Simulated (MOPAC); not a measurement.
# PM6 run of NO2F (nitryl fluoride)

Aim: the electrostatic solvation energy at fixed shape (COSMO, water) of NO2F (nitryl fluoride) at PM6, from 2 runs. 

The calculation is run with MOPAC 23.2.5.

## 1. The system as given

NO2F: 4 atoms, total charge 0, spin state singlet. As SMILES, `O=[N+]([O-])F`. The shape is that of a GFN2-xTB optimisation.

Bond lengths: O1–N2 1.145 Å, N2–O3 1.145 Å. Angles: O1–N2–O3 140.2°. A long bond or contact: N2–F4 1.545 Å.

## 2. Energy and gradient at PM6

calc.mop reads:

```
PM6 1SCF BONDS GRADIENTS DISP AUX(PRECISION=6) THREADS=1
nitryl fluoride, PM6

O      0.188740 1     0.465950 1     1.115660 1
N      0.109710 1    -0.098240 1     0.122020 1
O      0.475520 1    -1.064170 1    -0.373030 1
F     -0.773970 1     0.696460 1    -0.864650 1
```

On the command line:

```sh
$ mopac calc.mop
```

calc.out:

```text
MOPAC v23.2.5
PM6 CALCULATION RESULTS
[...]
           Empirical Formula: N O2 F  =     4 atoms
      MOLECULAR POINT GROUP   :   C2v
[...]
     SCF FIELD WAS ACHIEVED
[...]
                              SUM =        -24.46892 KCAL/MOL = FINAL HEAT OF FORMATION
          TOTAL ENERGY            =      -1229.28759 EV
          ELECTRONIC ENERGY       =      -2728.94229 EV
          CORE-CORE REPULSION     =       1499.65470 EV
          COSMO AREA              =         76.37 SQUARE ANGSTROMS
          COSMO VOLUME            =         56.64 CUBIC ANGSTROMS
          GRADIENT NORM           =        118.97163          =       59.48582 PER ATOM
          IONIZATION POTENTIAL    =         12.714741 EV
          HOMO LUMO ENERGIES (EV) =        -12.715 -1.648
          NO. OF FILLED LEVELS    =         12
          MOLECULAR WEIGHT        =         65.0039         POINT GROUP:  C2v
[...]
                             CARTESIAN COORDINATES
   1    O        0.188740000     0.465950000     1.115660000
   2    N        0.109710000    -0.098240000     0.122020000
   3    O        0.475520000    -1.064170000    -0.373030000
   4    F       -0.773970000     0.696460000    -0.864650000
           Empirical Formula: N O2 F  =     4 atoms
      MOLECULAR POINT GROUP   :   C2v
[...]
              NET ATOMIC CHARGES AND DIPOLE CONTRIBUTIONS
  ATOM NO.   TYPE          CHARGE      No. of ELECS.   s-Pop       p-Pop
    1          O          -0.292136        6.2921     1.89229     4.39985
    2          N           0.923793        4.0762     1.27871     2.79750
    3          O          -0.292142        6.2921     1.89230     4.39984
    4          F          -0.339515        7.3395     1.99516     5.34435
 DIPOLE           X         Y         Z       TOTAL
 POINT-CHG.     0.817    -0.732     0.909     1.425
 HYBRID         0.011    -0.010     0.013     0.020
 SUM            0.828    -0.743     0.922     1.445
[...]
 * JOB ENDED NORMALLY *
[...]
```

It took 0.04 s on 1 thread of Intel Xeon Platinum 8488C (Sapphire Rapids), shared host.

## 3. Energy and one-electron properties at PM6 (COSMO water)

calc.mop reads:

```
pm6 pi itry=300 super 1scf shift=300 eps=78.4 singlet bonds enpart aux(precision=6) t=10m threads=1
job FNO2
O=[N+]([O-])F
O      0.188740     0.465950     1.115660
N      0.109710    -0.098240     0.122020
O      0.475520    -1.064170    -0.373030
F     -0.773970     0.696460    -0.864650
```

On the command line:

```sh
$ mopac calc.mop
```

calc.out:

```text
MOPAC v23.2.5
PM6 CALCULATION RESULTS
[...]
           Empirical Formula: N O2 F  =     4 atoms
      MOLECULAR POINT GROUP   :   C2v
[...]
     SCF FIELD WAS ACHIEVED
[...]
          FINAL HEAT OF FORMATION =        -29.70246 KCAL/MOL =    -124.27508 KJ/MOL
          VAN DER WAALS AREA      =         76.37 SQUARE ANGSTROMS
          DIELECTRIC ENERGY       =         -0.26872 EV
          COSMO AREA              =         76.37 SQUARE ANGSTROMS
          COSMO VOLUME            =         56.64 CUBIC ANGSTROMS
          IONIZATION POTENTIAL    =         12.797405 EV
          HOMO LUMO ENERGIES (EV) =        -12.797 -1.471
          NO. OF FILLED LEVELS    =         12
          MOLECULAR WEIGHT        =         65.0039         POINT GROUP:  C2v
[...]
                             CARTESIAN COORDINATES
   1    O        0.188740000     0.465950000     1.115660000
   2    N        0.109710000    -0.098240000     0.122020000
   3    O        0.475520000    -1.064170000    -0.373030000
   4    F       -0.773970000     0.696460000    -0.864650000
           Empirical Formula: N O2 F  =     4 atoms
      MOLECULAR POINT GROUP   :   C2v
[...]
              NET ATOMIC CHARGES AND DIPOLE CONTRIBUTIONS
  ATOM NO.   TYPE          CHARGE      No. of ELECS.   s-Pop       p-Pop
    1          O          -0.277993        6.2780     1.89200     4.38599
    2          N           0.995020        4.0050     1.26152     2.74346
    3          O          -0.278471        6.2785     1.89200     4.38648
    4          F          -0.438556        7.4386     1.99473     5.44382
 DIPOLE           X         Y         Z       TOTAL
 POINT-CHG.     1.267    -1.135     1.414     2.212
 HYBRID        -0.013     0.011    -0.014     0.022
 SUM            1.254    -1.124     1.400     2.190
[...]
 * JOB ENDED NORMALLY *
[...]
```

Run time: 0.04 s. Hardware: 1 thread of Intel Xeon Platinum 8488C (Sapphire Rapids), shared host.

Atomic charges (e):

| atom | program's own |
| --- | --- |
| O1 | -0.278 |
| N2 | +0.995 |
| O3 | -0.278 |
| F4 | -0.439 |

## 4. Results

At PM6:

```
                                            quantity           value
                             gas phase: total energy    -45.17549 Eh
                            gas phase: dipole moment          1.44 D
                              gas phase: HOMO energy       -12.71 eV
                              gas phase: LUMO energy        -1.65 eV
                            gas phase: HOMO–LUMO gap        11.07 eV
gas phase: heat of formation at this unrelaxed shape  -24.5 kcal/mol
                 gas phase: largest force on an atom      3.028 eV/Å
                         COSMO, water: dipole moment          2.19 D
                           COSMO, water: HOMO energy       -12.80 eV
                           COSMO, water: LUMO energy        -1.47 eV
                         COSMO, water: HOMO–LUMO gap        11.33 eV
                     COSMO, water: heat of formation  -29.7 kcal/mol
    energy change from gas to solvent at fixed shape       -0.227 eV
```

What this shows: The solvent model (COSMO, water) lowers the energy by 0.23 eV (−5.2 kcal/mol) at the same shape. It holds the electrostatic part alone, without cavity or dispersion terms. The largest force (gas phase) is 3.03 eV/Å: the shape isn't a stationary point for this species at this level.
